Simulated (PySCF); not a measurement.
# One shape, several levels: quartet CH2S−

We compute a comparison of 3 runs (U-wB97X-V/STO-6G, UPBE/STO-6G, NEVPT2(13,10)/STO-6G) of quartet CH2S−. The job is set up through a Python script.

The calculation is run with PySCF 2.14.0.

11 further runs of the same task are left out: 2 that didn't finish, 9 set aside as unsound or not needed.

**1. The system as given**

CH2S− has 4 atoms, charge -1, and is taken as a quartet. As SMILES of the parent species, `[CH2][S-]`. The shape is that of a GFN2-xTB optimisation. That shape belongs to the parent species and isn't relaxed for this state.

Bond lengths: C1–S2 1.701 Å, C1–H3 1.088 Å, C1–H4 1.088 Å. Angles: S2–C1–H3 117.7°, S2–C1–H4 117.7°, H3–C1–H4 115.3°.

**2. A single-point energy at U-wB97X-V/STO-6G (run 1)**

File mol.xyz:

```xyz
4
CH2S
C      0.120820    -0.185020     0.041880
S     -0.351220     1.263980     0.798430
H     -0.636130    -0.955650    -0.091780
H      0.866540    -0.123310    -0.748530
```

File run.py:

```python
from pyscf import gto, dft

system = gto.M(
    atom='mol.xyz',
    max_memory=1860,
    verbose=4,
    spin=3,
    basis='sto-6g',
    charge=-1,
)

calc0 = dft.UKS(system, xc='wb97x-v')
calc0.nlcgrids.level = 1
calc0.grids.level = 5
calc0.conv_tol = 1e-10
calc0.kernel()
if not calc0.converged:
    calc0 = calc0.newton().run(calc0.mo_coeff, calc0.mo_occ)

etot = calc0.e_tot
print(f'total energy: {etot:.8f} hartree')
```

Started as:

```bash
$ OMP_NUM_THREADS=1 python run.py
```

The program printed:

```text
PySCF version 2.14.0

[... 70 lines left out ...]
[... the frontier-level lines of each cycle are left out ...]
[... 11 lines left out ...]
[... 11 lines left out ...]
[... 11 lines left out ...]
[... 11 lines left out ...]
[... 1 line left out ...]
cycle= 10 E= -435.360613310752  delta_E= -4.42e-10  |g|= 3.57e-06  |ddm|= 0.000182


cycle= 11 E= -435.360613310791  delta_E= -3.94e-11  |g|= 4.65e-07  |ddm|= 3.89e-05


Extra cycle  E= -435.360613310791  delta_E= 1.14e-13  |g|= 2.14e-07  |ddm|= 1.24e-06
converged SCF energy = -435.360613310791  <S^2> = 3.7506378  2S+1 = 4.0003189
total energy: -435.36061331 hartree
```

It took 18 s on 1 thread of Arm Neoverse V1, shared host; peak memory 0.2 GiB.

**3. The energy at UPBE/STO-6G (run 2)**

File calc.py:

```python
from pyscf import gto, dft

system = gto.Mole()
system.atom = '''
C      0.120820    -0.185020     0.041880
S     -0.351220     1.263980     0.798430
H     -0.636130    -0.955650    -0.091780
H      0.866540    -0.123310    -0.748530
'''
system.basis = 'sto-6g'
system.verbose = 3
system.spin = 3
system.charge = -1
system.max_memory = 1860
system.build()

ks = dft.UKS(system)
ks.xc = 'pbe'
ks.conv_tol = 1e-10
ks.grids.level = 5
ks.kernel()
if not ks.converged:
    ks = ks.newton().run(ks.mo_coeff, ks.mo_occ)

e_final = ks.e_tot
print('E(%s) = %.9f' % ('PBE', e_final))
```

Started as:

```bash
$ OMP_NUM_THREADS=1 python calc.py
```

The program printed:

```text
WARN: HOMO 0.18320840593636 >= LUMO -0.19635983552545

WARN: HOMO 0.764171157832997 >= LUMO 0.326822296023828

WARN: HOMO 0.679792686679251 >= LUMO 0.323564357849126

WARN: HOMO 0.677507789519238 >= LUMO 0.317266311738532

WARN: HOMO 0.678066090810355 >= LUMO 0.320186015350739

WARN: HOMO 0.677956213349731 >= LUMO 0.319971450083986

WARN: HOMO 0.677954949074012 >= LUMO 0.319968538064241

WARN: HOMO 0.677958381755713 >= LUMO 0.319972643234181

WARN: HOMO 0.677958438080732 >= LUMO 0.319973167723119

WARN: HOMO 0.677958521196349 >= LUMO 0.319973201464201

converged SCF energy = -435.184619732911  <S^2> = 3.7505407  2S+1 = 4.0002703
E(PBE) = -435.184619733
```

Run time: 3.6 s. Hardware: 1 thread of Arm Neoverse V1, shared host; peak memory 0.19 GiB.

**4. A single-point energy at NEVPT2(13,10)/STO-6G (run 3)**

File input.xyz:

```xyz
4
CH2S
C      0.120820    -0.185020     0.041880
S     -0.351220     1.263980     0.798430
H     -0.636130    -0.955650    -0.091780
H      0.866540    -0.123310    -0.748530
```

File input.py:

```python
import numpy
from pyscf import gto, scf, mp, mcscf, mrpt

mol = gto.M(
    atom='input.xyz',
    spin=3,
    basis='sto-6g',
    charge=-1,
    verbose=3,
    max_memory=1860,
)

mf = mol.ROHF()
mf.conv_tol = 1e-10
mf.kernel()
if not mf.converged:
    mf = mf.newton().run(mf.mo_coeff, mf.mo_occ)

pt = mp.MP2(scf.addons.convert_to_uhf(mf)).run()
noons, natorbs = mcscf.addons.make_natural_orbitals(pt)
print('natural occupations', numpy.round(noons[:40], 4))
cas = mcscf.CASSCF(mf, 10, 13)
cas.fix_spin_(ss=3.75)
cas.natorb = True
cas.kernel(natorbs)
e_pt2 = mrpt.NEVPT(cas).kernel()
etot = cas.e_tot + e_pt2
print('E(%s) = %.9f' % ('NEVPT2', etot))
```

Started as:

```bash
$ OMP_NUM_THREADS=1 python input.py
```

The program printed:

```text
converged SCF energy = -434.54123657284
E(UMP2) = -434.575468329244  E_corr = -0.0342317564048328
E(SCS-UMP2) = -434.577863019292  E_corr = -0.0366264464525219
natural occupations [2.     2.     2.     2.     2.     2.     1.9997 1.9973 1.9961 1.9909
 1.9896 1.0028 1.0017 1.0004 0.0111 0.0105]
CASSCF energy = -434.593285202720
CASCI E = -434.593285202720  E(CI) = -30.1656640736308  S^2 = 3.7500000
Sr    (-1)',   E = -0.00000000000000
Si    (+1)',   E = -0.00019467662852
Sijrs (0)  ,   E = 0.00000000000000
Sijr  (+1) ,   E = -0.00000000000000
Srsi  (-1) ,   E = -0.00000000000000
Srs   (-2) ,   E = 0.00000000000000
Sij   (+2) ,   E = -0.00018438247233
Sir   (0)' ,   E = -0.00000000000000
Nevpt2 Energy = -0.000379059100857
E(NEVPT2) = -434.593664262
```

It took 9.3 s on 1 thread of Arm Neoverse V1, shared host; peak memory 0.16 GiB.

**5. The series**

```csv
run,level,nlc grid,integration grid,energy (Eh),HOMO energy (eV),⟨S²⟩,wall time
1,U-wB97X-V/STO-6G,1,5,-435.360613,14.44,3.751,18 s
2,UPBE/STO-6G,–,5,-435.184620,18.45,3.751,3.6 s
3,"NEVPT2(13,10)/STO-6G",–,–,-434.593664,–,–,9.3 s
```

**6. What came out**

```
           quantity          value
run 3: total energy  -434.59366 Eh
```

What this shows: Totals of different functionals can't be ranked against each other. In runs 1, 2, 3 the HOMO lies above zero, so the outermost electron may be held by the basis alone. In runs 1, 2, 3 the basis is minimal, so the values are rough. All runs together took 31 s, the longest 18 s.
